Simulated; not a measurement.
# Nudged elastic band run: AlFH₃N

Input file:

```yaml
crystal:
  periodic: [false, false, false]
  atoms:
    - { symbol: Al, position_ang: [0.231545, 0.017023, 0.074608] }
    - { symbol: F, position_ang: [0.274527, -0.549938, 1.644299] }
    - { symbol: H, position_ang: [1.551405, 0.537805, -0.596785] }
    - { symbol: "N", position_ang: [-1.324614, 0.001083, -0.757401] }
    - { symbol: H, position_ang: [-2.19466, -0.340882, -0.360016] }
    - { symbol: H, position_ang: [-1.481204, 0.334909, -1.703905] }
basis:
  gaussian: { orbitals: def2-SVP }
hamiltonian:
  xc: b3lyp
neb:
  order_check: false
  images: 9
  f_tol: 0.03
  max_iterations: 60
  final_atoms:
    - { symbol: Al, position_ang: [0.29041773, 0.51672982, -1.1803777] }
    - { symbol: F, position_ang: [0.65521021, -0.27618429, 1.08457665] }
    - { symbol: H, position_ang: [1.57045233, -0.09253237, 1.08787699] }
    - { symbol: "N", position_ang: [-1.43983749, 0.0520366, -0.94554654] }
    - { symbol: H, position_ang: [-1.84191696, -0.36255841, -0.10509434] }
    - { symbol: H, position_ang: [-2.17732682, 0.16250865, -1.64063506] }
  initial_path:
    images:
      - { positions_ang: [[0.231545, 0.017023, 0.074608], [0.274527, -0.549938, 1.644299], [1.551405, 0.537805, -0.596785], [-1.324614, 0.001083, -0.757401], [-2.19466, -0.340882, -0.360016], [-1.481204, 0.334909, -1.703905]] }
      - { positions_ang: [[0.1852559, 0.01330142, 0.05965098], [0.46487365, -0.42932304, 1.60284463], [1.58865212, 0.41706774, -0.42295822], [-1.39227886, 0.00162381, -0.79783615], [-2.2299485, -0.42631282, -0.44740082], [-1.55955531, 0.42364288, -1.69350042]] }
      - { positions_ang: [[0.13896679, 0.00957984, 0.04469396], [0.65522031, -0.30870807, 1.56139027], [1.62589925, 0.29633048, -0.24913144], [-1.45994372, 0.00216461, -0.83827131], [-2.265237, -0.51174364, -0.53478563], [-1.63790662, 0.51237677, -1.68309584]] }
      - { positions_ang: [[0.09267769, 0.00585827, 0.02973695], [0.84556696, -0.18809311, 1.5199359], [1.66314637, 0.17559323, -0.07530467], [-1.52760859, 0.00270542, -0.87870646], [-2.30052549, -0.59717446, -0.62217045], [-1.71625793, 0.60111065, -1.67269127]] }
      - { positions_ang: [[0.04638858, 0.00213669, 0.01477993], [1.03591361, -0.06747814, 1.47848153], [1.70039349, 0.05485597, 0.09852211], [-1.59527345, 0.00324622, -0.91914162], [-2.33581399, -0.68260528, -0.70955527], [-1.79460925, 0.68984454, -1.66228669]] }
      - { positions_ang: [[9.948e-05, -0.00158489, -0.00017709], [1.22626027, 0.05313682, 1.43702716], [1.73764061, -0.06588129, 0.27234889], [-1.66293831, 0.00378703, -0.95957677], [-2.37110249, -0.7680361, -0.79694008], [-1.87296056, 0.77857842, -1.65188211]] }
      - { positions_ang: [[0.05816313, 0.10207805, -0.23621721], [1.11205025, -0.0127274, 1.36653706], [1.70420296, -0.0712115, 0.43545451], [-1.61831815, 0.01343694, -0.95677073], [-2.26526538, -0.68694056, -0.65857094], [-1.93383381, 0.65536447, -1.6496327]] }
      - { positions_ang: [[0.11622678, 0.20574099, -0.47225733], [0.99784024, -0.07859162, 1.29604696], [1.6707653, -0.07654172, 0.59856013], [-1.57369798, 0.02308686, -0.95396468], [-2.15942828, -0.60584502, -0.52020179], [-1.99470706, 0.53215051, -1.64738329]] }
      - { positions_ang: [[0.17429043, 0.30940393, -0.70829745], [0.88363023, -0.14445585, 1.22555685], [1.63732764, -0.08187194, 0.76166575], [-1.52907782, 0.03273677, -0.95115863], [-2.05359117, -0.52474949, -0.38183264], [-2.05558032, 0.40893656, -1.64513388]] }
      - { positions_ang: [[0.23235408, 0.41306687, -0.94433757], [0.76942022, -0.21032007, 1.15506675], [1.60388998, -0.08720215, 0.92477137], [-1.48445765, 0.04238669, -0.94835259], [-1.94775407, -0.44365395, -0.24346349], [-2.11645357, 0.28572261, -1.64288447]] }
      - { positions_ang: [[0.29041773, 0.51672982, -1.1803777], [0.65521021, -0.27618429, 1.08457665], [1.57045233, -0.09253237, 1.08787699], [-1.43983749, 0.0520366, -0.94554654], [-1.84191696, -0.36255841, -0.10509434], [-2.17732682, 0.16250865, -1.64063506]] }
```

Command:

```bash
$ dft run input.yaml --threads 1 --pin off --max-ram 2048MiB --backend cpu --events-out ev --progress --plain --runs-dir out
```

Output, in part (warnings, iteration lines, the closing report on the highest movable image, with atoms numbered from 0):

```
NEB end point (image 0): max|allowed force component| = 1.421e-2 eV/Å (the criterion of neb.relax_end_points is 1.000e-2)
NEB end point (image 10): max|allowed force component| = 2.594e-2 eV/Å (the criterion of neb.relax_end_points is 1.000e-2)
NEB iter   1: max|band force component| = 4.361e0 eV/Å  barrier→ = 4.2683 eV  barrier← = 1.5156 eV  Δτ_max = 0.1997 Å  (262 SCF iters)
NEB iter   2: max|band force component| = 1.613e0 eV/Å  barrier→ = 3.6928 eV  barrier← = 0.9401 eV  Δτ_max = 0.2000 Å  (249 SCF iters)
NEB iter   3: max|band force component| = 1.818e0 eV/Å  barrier→ = 3.5398 eV  barrier← = 0.7872 eV  Δτ_max = 0.1925 Å  (239 SCF iters)
NEB iter   4: max|band force component| = 7.108e-1 eV/Å  barrier→ = 3.3613 eV  barrier← = 0.6086 eV  Δτ_max = 0.2000 Å  (241 SCF iters)
NEB iter   5: max|band force component| = 5.673e-1 eV/Å  barrier→ = 3.2339 eV  barrier← = 0.4812 eV  Δτ_max = 0.0680 Å  (243 SCF iters)
NEB iter   6: max|band force component| = 7.584e-1 eV/Å  barrier→ = 3.2599 eV  barrier← = 0.5073 eV  CI = image 6  Δτ_max = 0.2000 Å  (209 SCF iters)
NEB iter   7: max|band force component| = 9.538e-1 eV/Å  barrier→ = 3.3204 eV  barrier← = 0.5677 eV  CI = image 6  Δτ_max = 0.0720 Å  (236 SCF iters)
NEB iter   8: max|band force component| = 5.927e-1 eV/Å  barrier→ = 3.3017 eV  barrier← = 0.5491 eV  CI = image 6  Δτ_max = 0.0329 Å  (212 SCF iters)
NEB iter   9: max|band force component| = 1.645e-1 eV/Å  barrier→ = 3.2993 eV  barrier← = 0.5466 eV  CI = image 6  Δτ_max = 0.1006 Å  (210 SCF iters)
NEB iter  10: max|band force component| = 1.160e0 eV/Å  barrier→ = 3.2979 eV  barrier← = 0.5452 eV  CI = image 6  Δτ_max = 0.0501 Å  (220 SCF iters)
NEB iter  11: max|band force component| = 2.441e-1 eV/Å  barrier→ = 3.2974 eV  barrier← = 0.5447 eV  CI = image 6  Δτ_max = 0.0709 Å  (208 SCF iters)
NEB iter  12: max|band force component| = 1.348e-1 eV/Å  barrier→ = 3.2973 eV  barrier← = 0.5446 eV  CI = image 6  Δτ_max = 0.0183 Å  (204 SCF iters)
NEB iter  13: max|band force component| = 4.929e-2 eV/Å  barrier→ = 3.2973 eV  barrier← = 0.5446 eV  CI = image 6  Δτ_max = 0.0088 Å  (180 SCF iters)
NEB iter  14: max|band force component| = 5.500e-2 eV/Å  barrier→ = 3.2973 eV  barrier← = 0.5446 eV  CI = image 6  Δτ_max = 0.0044 Å  (164 SCF iters)
NEB iter  15: max|band force component| = 1.063e-2 eV/Å  barrier→ = 3.2973 eV  barrier← = 0.5446 eV  CI = image 6  Δτ_max = 0.0000 Å  (380 SCF iters)
Total energy: -10847.44395366 eV, -398.6362126353 hartree
Atom 0 at     0.273699     0.342040    -0.540840 Å, force     0.000037     0.000062    -0.000191 eV/Å
Atom 1 at     0.674182    -0.418117     1.157540 Å, force    -0.000034    -0.000010     0.000255 eV/Å
Atom 2 at     1.585183     0.136107     0.564643 Å, force     0.000061     0.000009    -0.000120 eV/Å
Atom 3 at    -1.446823     0.049071    -0.891970 Å, force    -0.000498    -0.000212     0.000118 eV/Å
Atom 4 at    -2.077166    -0.446278    -0.262731 Å, force     0.000161     0.000047    -0.000205 eV/Å
Atom 5 at    -1.952076     0.337177    -1.725841 Å, force     0.000273     0.000104     0.000142 eV/Å
Dipole moment:    -0.334428     0.008814    -0.196559 e Å
```

It converged. A vibrational analysis at the climbing image gives one clearly imaginary mode, 1217i cm⁻¹: a first-order saddle point. The orbitals stay closed-shell, which can raise the energy where a bond breaks towards radicals; this wasn't checked here.

Final band (atoms are numbered from 1 in the order of the input):

```csv
image,path coordinate (Å),energy (eV),Al1–F2 (Å),Al1–H3 (Å),F2–H3 (Å)
0,0.00,0.00,1.67,1.57,2.80
1,0.31,0.05,1.67,1.57,2.74
2,0.63,0.25,1.67,1.57,2.55
3,0.94,0.73,1.66,1.57,2.26
4,1.26,1.59,1.69,1.58,1.92
5,1.57,2.69,1.77,1.62,1.57
6,1.89,3.30,1.90,1.73,1.22
7,2.16,3.00,2.09,1.94,1.00
8,2.43,2.81,2.31,2.25,0.95
9,2.70,2.76,2.42,2.52,0.94
10,2.98,2.75,2.43,2.67,0.93
```

Time of the run: 2.9 min on 1 thread of Arm Neoverse V2, with other jobs on the host, peak memory 0.12 GiB.
